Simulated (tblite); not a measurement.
Species: C3H3O2 (doublet state).
Bonds: O1–C2 (double), C2–C3, C3–C4, C4–O5, C2–O5. Hydrogens: H6 on C3; H7, H8 on C4.
Bond orders are those of one Lewis drawing.

Computed with GFN2-xTB (tblite), gas phase: L-BFGS steps from a force-field or distance-geometry start until the largest atomic force falls under 0.01 eV/Å.

Step 1: E = -433.9846 eV
```
atom  x, y, z in Å  |  force x, y, z in eV/Å
O1      2.0146    0.9133    0.3073    3.812   1.185  -0.106
C2      1.0015    0.3960    0.4308   -5.710  -1.914   1.623
C3     -0.4121    0.7957    0.1440    1.300  -0.648  -1.261
C4     -0.6272   -0.6696   -0.1140    0.704   0.644   0.702
O5      0.5222   -0.9153    0.7477    1.270  -0.136  -1.129
H6     -0.5967    1.5146   -0.5931   -0.720   1.264  -0.623
H7     -0.3281   -0.9330   -1.1704   -0.700   0.007   0.805
H8     -1.5651   -1.0922    0.2231    0.046  -0.401  -0.011
```

Step 2: E = -434.3100 eV
```
atom  x, y, z in Å  |  force x, y, z in eV/Å
O1      2.0303    0.9095    0.3088   -0.423  -0.627   0.536
C2      0.9576    0.3910    0.4574   -0.029   0.110   0.672
C3     -0.3933    0.7957    0.1126    0.608  -0.612  -0.753
C4     -0.6230   -0.6622   -0.0993    0.505   0.068   0.135
O5      0.5460   -0.9234    0.7295    0.539   0.149  -0.852
H6     -0.6072    1.5298   -0.5966   -0.617   1.236  -0.600
H7     -0.3386   -0.9328   -1.1584   -0.662  -0.020   0.756
H8     -1.5627   -1.0982    0.2213    0.079  -0.303   0.106
```

Task: Estimate the geometry and energy of step 3. (The exact step hangs on the optimiser's Hessian estimate; all steps are aligned on step 2, rigid shifts and turns removed.)

Result: E = -434.4519 eV, largest force 0.913 eV/Å
```
atom  x, y, z in Å  |  force x, y, z in eV/Å
O1      2.0223    0.8902    0.3206   -0.124  -0.224   0.698
C2      0.9394    0.3957    0.4874    0.912   0.036   0.025
C3     -0.3702    0.7867    0.0756   -0.291   0.450  -0.735
C4     -0.6124   -0.6567   -0.0864    0.025  -0.513  -0.207
O5      0.5722   -0.9273    0.7018    0.019   0.032  -0.315
H6     -0.6254    1.5615   -0.6086   -0.307   0.489  -0.020
H7     -0.3576   -0.9331   -1.1367   -0.514  -0.154   0.353
H8     -1.5593   -1.1076    0.2217    0.280  -0.116   0.201
```

The energy changes by -0.1418 eV. The first-order estimate −F·Δx gives -0.2248 eV and the mean of the old and new forces, exact on a quadratic surface, -0.1419 eV. The step makes an angle of 22° with the force vector and moves no atom by more than 0.045 Å.

The cost below is that of the whole relaxation. Hardware: one thread, Arm Neoverse V1 (aarch64), no GPU, shared host with 32 logical CPUs at a one-minute load of 8.6. Cost: 0.11 s.
